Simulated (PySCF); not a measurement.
A species of formula C5H7F has this rotational fingerprint, computed with PBE0-D3(BJ)/def2-SVP geometry optimisation, gas phase (PySCF):

- Rotational constants: A = 6770, B = 2479, C = 2138 MHz
- Dipole components: |μa| = 0.00 D, |μb| = 1.41 D, |μc| = 0.58 D
- Inertial defect: -42.15 u·Å²
- κ: -0.85

Question: Which candidate fits, each taken in the one conformer that was computed?
A. `[CH2:1]=[C:2]=[C:3]([CH3:4])[CH2:5][F:6]` with C2–C3–C5–F6 -127°
B. `[CH2:1]=[CH:2][CH:3]([F:4])[CH:5]=[CH2:6]` with C1–C2–C3–F4 1°, C2–C3–C5–C6 121°
C. `CC#C[C@@H](C)F`
D. `[CH2:1]=[CH:2]/[CH:3]=[C:4](\[CH3:5])[F:6]` with C1–C2–C3–C4 180°
E. `C/C=C1\C[C@H]1F`

Answer: B. It is C=CC(F)C=C, an asymmetric top, point group Cs. The candidates at the same level (rigid rotor, commonest isotopes):

```tsv
SMILES	A (MHz)	B (MHz)	C (MHz)	μa (D)	μb (D)	μc (D)	Δ (u·Å²)	point group	rotor
C=C/C=C(\C)F	8411	1926	1582	0.17	1.38	0.00	-3.17	near Cs	asymmetric top
CC#C[C@@H](C)F	8324	1683	1476	1.39	1.57	0.53	-18.55	C1	near-prolate asymmetric top
C/C=C1\C[C@H]1F	9017	1978	1767	1.55	0.81	0.70	-25.47	C1	near-prolate asymmetric top
C=CC(F)C=C	6770	2479	2138	0.00	1.41	0.58	-42.15	Cs	asymmetric top
C=C=C(C)CF	6119	2218	1767	1.14	0.20	0.99	-24.41	C1	asymmetric top
```

`CC#C[C@@H](C)F` has B 32 % too low; `C=C/C=C(\C)F` has C 26 % too low; `C=C=C(C)CF` has C 17 % too low; `C/C=C1\C[C@H]1F` has A 33 % too high. In the right answer the mirror of this Cs structure is the bc plane, so μa vanishes by symmetry. No structure here is proved a minimum.

Time and hardware: 5 timed runs behind this (PBE0-D3(BJ)/def2-SVP geometry optimisation; inputs of 13 atoms) needed 17 to 87 s of wall time each (median 49 s), on one thread of Arm Neoverse N1 (where recorded). Some hosts were shared with other jobs, which can slow a run.
